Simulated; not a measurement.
# C5H7N (3-methylpyrrole) at CCSD(T)/cc-pVDZ

What is the vertical ionisation energy of C5H7N (3-methylpyrrole) at CCSD(T)/cc-pVDZ? 

The results are computed with an electronic-structure code.

24 further runs of the same task are left out: 24 set aside as unsound or not needed. Runs told in other sessions of the task aren't counted.

### 1 The molecule

C5H7N: 13 atoms, total charge 0, spin state singlet. SMILES: `Cc1cc[nH]c1`. Geometry: relaxed at PBE0-D4/def2-TZVP.

Bond lengths: C1–C2 1.490 Å, C2–C3 1.421 Å, C3–C4 1.371 Å, C4–N5 1.361 Å, C2–C6 1.373 Å, N5–C6 1.366 Å, C1–H7 1.094 Å, C1–H8 1.094 Å, C1–H9 1.092 Å, C3–H10 1.080 Å, C4–H11 1.078 Å, N5–H12 1.003 Å, C6–H13 1.079 Å. Some angles: C1–C2–C3 126.9°, C1–C2–C6 126.6°, C3–C2–C6 106.5°, C2–C3–C4 107.8°, C3–C4–N5 107.7°, C4–N5–C6 109.7°, C2–C6–N5 108.3°, C2–C1–H7 111.6°, C2–C1–H8 111.6°, C2–C1–H9 111.1°.

### 2 The energy at CCSD(T)/cc-pVDZ

run.yaml

```yaml
basis:
  gaussian:
    orbitals: cc-pVDZ
crystal:
  periodic: [false, false, false]
  atoms:
    - symbol: C
      position_ang: [-0.454960, -0.682720, 1.762210]
    - symbol: C
      position_ang: [-0.106710, -0.158560, 0.411770]
    - symbol: C
      position_ang: [0.548260, -0.862120, -0.634670]
    - symbol: C
      position_ang: [0.671020, -0.009580, -1.700840]
    - symbol: N
      position_ang: [0.117470, 1.181760, -1.343300]
    - symbol: C
      position_ang: [-0.357450, 1.103910, -0.065170]
    - symbol: H
      position_ang: [0.435410, -1.003690, 2.310490]
    - symbol: H
      position_ang: [-1.123260, -1.546220, 1.697970]
    - symbol: H
      position_ang: [-0.956020, 0.079100, 2.362490]
    - symbol: H
      position_ang: [0.891120, -1.885340, -0.603750]
    - symbol: H
      position_ang: [1.105180, -0.156940, -2.676610]
    - symbol: H
      position_ang: [0.065780, 1.993740, -1.929300]
    - symbol: H
      position_ang: [-0.835840, 1.946680, 0.408690]
total_charge: 0
accuracy: high
correlation:
  method: ccsd_t
  frozen_orbitals: {C: 1, H: 0, "N": 1}
scf:
  omitted_lower_state_checks: [cluster_reference, increment]
```

Started as:

```bash
$ dft run run.yaml --threads 1 --pin off --max-ram 3480MiB --events-out events.jsonl --progress --plain --runs-dir runs
```

The log of the run, shortened:

```text
Warning: RAYON_NUM_THREADS=1 ignored (pool sized by the plan → 1); use --threads N
Functional definition: HF
  name "HF"
[...]
2903 factors; integrals over basis functions are off by at most 6.5e-9 eV
[...]
mean field -6744.85332336 eV, -247.8687878078 hartree, gradient 5.9e-8 eV, S^2 0.000000; 0 other end points of the search recorded, 0 dependent functions left out
6 core orbitals not correlated: weight in the atoms' cores, before any rotation towards them, 1.000 or more for the frozen orbitals, at most 0.000 for the correlated occupied ones
reference -6744.85332336 eV, -247.8687878078 hartree; 16, 16 occupied and 97, 97 virtual orbitals, 2903 factors
second order -22.82874166 eV of doubles, -0.00000000 eV of singles
cycle   1  -23.22442345 eV  change   -4.0e-1 eV  update   1.1e-1
[...]
cycle  21  -23.97111601 eV  change   2.0e-11 eV  update   1.8e-9
perturbative correction -0.92970215 eV, -0.0341659237 hartree
Total energy: -6769.75414152 eV, -248.7838759967 hartree
Checks for a lower state left out: cluster_reference, increment
```

It took 88 s on 1 thread of Arm Neoverse V2, shared host; peak memory 1.4 GiB.

### 3 The doublet cation at the same level

run.yaml

```yaml
basis:
  gaussian: {orbitals: cc-pVDZ}
crystal:
  periodic: [false, false, false]
  atoms:
    - {symbol: C, position_ang: [-0.454960, -0.682720, 1.762210]}
    - {symbol: C, position_ang: [-0.106710, -0.158560, 0.411770]}
    - {symbol: C, position_ang: [0.548260, -0.862120, -0.634670]}
    - {symbol: C, position_ang: [0.671020, -0.009580, -1.700840]}
    - {symbol: "N", position_ang: [0.117470, 1.181760, -1.343300]}
    - {symbol: C, position_ang: [-0.357450, 1.103910, -0.065170]}
    - {symbol: H, position_ang: [0.435410, -1.003690, 2.310490]}
    - {symbol: H, position_ang: [-1.123260, -1.546220, 1.697970]}
    - {symbol: H, position_ang: [-0.956020, 0.079100, 2.362490]}
    - {symbol: H, position_ang: [0.891120, -1.885340, -0.603750]}
    - {symbol: H, position_ang: [1.105180, -0.156940, -2.676610]}
    - {symbol: H, position_ang: [0.065780, 1.993740, -1.929300]}
    - {symbol: H, position_ang: [-0.835840, 1.946680, 0.408690]}
total_charge: 1
magnetization: {spin_polarized: true, initial_magnetization: 1}
correlation: {method: ccsd_t, frozen_orbitals: {C: 1, H: 0, "N": 1}}
accuracy: high
scf: {omitted_lower_state_checks: [cluster_reference, increment]}
```

Started as:

```bash
$ dft run run.yaml --threads 1 --pin off --max-ram 3480MiB --events-out events.jsonl --progress --plain --runs-dir runs
```

The log of the run, shortened:

```text
Warning: RAYON_NUM_THREADS=1 ignored (pool sized by the plan → 1); use --threads N
[... 2 set-up lines as earlier in the session ...]
[...]
2902 factors; integrals over basis functions are off by at most 6.5e-9 eV
[...]
mean field -6738.29469706 eV, -247.6277627367 hartree, gradient 6.7e-8 eV, S^2 0.824871; 4 other end points of the search recorded, 0 dependent functions left out
6 core orbitals not correlated: weight in the atoms' cores, before any rotation towards them, 1.000 or more for the frozen orbitals, at most 0.000 for the correlated occupied ones
reference -6738.29469706 eV, -247.6277627367 hartree; 16, 15 occupied and 97, 98 virtual orbitals, 2902 factors
second order -21.31249085 eV of doubles, -0.00000000 eV of singles
cycle   1  -22.02429371 eV  change   -7.1e-1 eV  update   1.1e-1
[...]
cycle  31  -22.80404865 eV  change   7.5e-10 eV  update   1.9e-9
perturbative correction -0.87266813 eV, -0.0320699622 hartree
Total energy: -6761.97141384 eV, -248.4978660297 hartree
Checks for a lower state left out: cluster_reference, increment
```

It took 6.6 min on 1 thread of Arm Neoverse V2, shared host; peak memory 3.1 GiB.

### 4 Results

Level: CCSD(T)/cc-pVDZ, 6 core orbitals frozen.

| quantity | value |
| --- | --- |
| singlet C5H7N: total energy | -248.78388 Eh |
| singlet C5H7N: correlation energy (6 core orbitals frozen) | -915.1 mEh |
| singlet C5H7N: (T) correction | -34.17 mEh |
| singlet C5H7N: T1 diagnostic | 0.010 |
| doublet cation: total energy | -248.49787 Eh |
| doublet cation: correlation energy (6 core orbitals frozen) | -870.1 mEh |
| doublet cation: (T) correction | -32.07 mEh |
| doublet cation: ⟨S²⟩ of the reference determinant | 0.825 |
| doublet cation: T1 diagnostic | 0.019 |
| vertical ionisation energy (to the doublet cation) | 7.783 eV |

Removing an electron at fixed nuclei costs 7.78 eV (179 kcal/mol). The triples (singlet C5H7N) make up 3.7 % of the correlation energy. The triples (doublet cation) make up 3.7 % of the correlation energy.
